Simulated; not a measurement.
# bcc Cs

All values below come from PBE (plane waves, PAW).

Run with plane-wave cutoff 500 eV, 4×4×4 k mesh, Fermi–Dirac smearing 0.1 eV, cell of 54 sites, scalar-relativistic PAW data made under PBE.

Cell: relaxed at this level.

```json
{
  "vacancy_formation_energy": "0.26 eV",
  "vacancy_formation_energy_before_relaxation": "0.32 eV"
}
```

Note: energies are extrapolated to zero smearing, and mesh and cell size move such values by some hundredths of an eV or more.

Spin–orbit coupling is not included.

Computed values are for the static lattice.

Cost on a shared machine: roughly 3 core-hours.

The program is an electronic-structure code.
